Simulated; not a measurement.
**What each rung costs, and what it gives**

The pair of C2H4 (SMILES C=C, atoms 1–6) and HCN (SMILES C#N, atoms 7–9), both closed shells, in one local arrangement (a lower one may exist), relaxed at PBE0-D4/def2-TZVP:

```json
{"atom": "C1", "x (Å)": "0.5755", "y (Å)": "0.4145", "z (Å)": "-1.1866"}
{"atom": "C2", "x (Å)": "-0.6007", "y (Å)": "-0.1939", "z (Å)": "-1.2318"}
{"atom": "H3", "x (Å)": "1.5060", "y (Å)": "-0.1387", "z (Å)": "-1.2584"}
{"atom": "H4", "x (Å)": "0.6559", "y (Å)": "1.4920", "z (Å)": "-1.0885"}
{"atom": "H5", "x (Å)": "-1.5314", "y (Å)": "0.3605", "z (Å)": "-1.1720"}
{"atom": "H6", "x (Å)": "-0.6813", "y (Å)": "-1.2702", "z (Å)": "-1.3427"}
{"atom": "C7", "x (Å)": "0.0251", "y (Å)": "-0.2193", "z (Å)": "2.4029"}
{"atom": "N8", "x (Å)": "0.0358", "y (Å)": "-0.3195", "z (Å)": "3.5446"}
{"atom": "H9", "x (Å)": "0.0150", "y (Å)": "-0.1255", "z (Å)": "1.3326"}
```

Interaction energies are counterpoise-corrected; the time is that of the whole pair.

Basis: as named in each row; cores frozen in the correlated methods. B3LYP uses VWN-RPA correlation. Extrapolation: Hartree–Fock as exp(−7.88 √X), correlation as X^−2.97.

Times are rough, for one single point on 4 threads of a shared host (Arm Neoverse V1).

The estimate by CCSD(T) at an estimated basis limit (MP2 extrapolated from triple and quadruple zeta, plus CCSD(T) − MP2 in triple zeta) is -0.103 eV.

```
   method        basis  time (s)  interaction energy (eV)  method less estimate
       HF       STO-3G   under 1                   -0.001                 0.102
   PBE-D4       STO-3G   under 1                   -0.084                 0.020
    SPW92     def2-SVP   under 1                   -0.158                -0.055
 B3LYP-D4        6-31G   under 1                   -0.127                -0.024
   PBE-D4     def2-SVP   under 1                   -0.117                -0.014
  PBE0-D4     def2-SVP   under 1                   -0.118                -0.015
   PBE-D4  def2-TZVPPD         1                   -0.119                -0.016
revPBE-D4  def2-TZVPPD         1                   -0.102                 0.001
  CCSD(T)     def2-SVP         2                   -0.054                 0.049
  BLYP-D4  def2-TZVPPD         2                   -0.096                 0.007
  wB97M-V     def2-SVP         2                   -0.105                -0.001
  PBE0-D4  def2-TZVPPD         2                   -0.122                -0.019
 HSE06-D4  def2-TZVPPD         2                   -0.122                -0.019
 B3LYP-D4  def2-TZVPPD         2                   -0.108                -0.005
r2SCAN-D4  def2-TZVPPD         3                   -0.106                -0.002
   B2PLYP  def2-TZVPPD         4                   -0.082                 0.021
  wB97X-V  def2-TZVPPD         6                   -0.108                -0.005
   B97M-V  def2-TZVPPD         6                   -0.105                -0.001
  wB97M-V  def2-TZVPPD         6                   -0.107                -0.004
      MP2  def2-QZVPPD        17                   -0.108                -0.005
  CCSD(T)  def2-TZVPPD        71                   -0.095                 0.009
```

The T1 diagnostic stays at or below 0.015.
